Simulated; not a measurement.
in.yaml

```yaml
crystal:
  periodic: [false, false, false]
  atoms:
    - {symbol: P, position_ang: [0.000000, -0.053891, 0.000000]}
    - {symbol: H, position_ang: [0.000000, 0.828029, -0.908643]}
    - {symbol: H, position_ang: [0.000000, 0.828027, 0.908644]}
basis:
  gaussian: {orbitals: cc-pVDZ}
total_charge: 1
correlation: {method: sc_nevpt2, electrons: valence, active_space: {window: {electrons: 40, orbitals: 30}}}
```

```sh
$ dft run in.yaml --threads 1 --pin off --events-out ev --progress --plain --max-ram 2393MiB
```

Problem. One thing in this input was set wrong on purpose, beside settings that are merely unusual. What is the gravest fault, and what does the program do?

Solution. Impossible active window. How the run ends: stopped by an error.
```
278 factors; integrals over basis functions are off by at most 1.1e-3 eV
mean field evaluation 1: about -9292.5309 eV, gradient 7.6e0 eV
mean field evaluation 2: about -9292.5322 eV, gradient 7.6e0 eV
mean field evaluation 4: about -9292.7773 eV, gradient 2.9e-1 eV
mean field evaluation 8: about -9292.7778 eV, gradient 4.1e-5 eV
mean field -9292.77775108 eV, -341.5032834814 hartree, gradient 1.2e-6 eV, S^2 0.000000; 0 other end points of the search recorded, 0 dependent functions left out; unrestricted orbitals would lower it
reference -9292.77775108 eV, -341.5032834814 hartree; 8, 8 occupied and 20, 20 virtual orbitals, 278 factors
Error: 40 electrons in 30 orbitals form no window around the highest filled level of the reference
```

Run time: the calculation behind this (3 atoms in its input) lasted 0.37 s of wall time on one thread of Intel Xeon at 2.5 GHz. The host was shared, so the time is rough. The program was a development build.
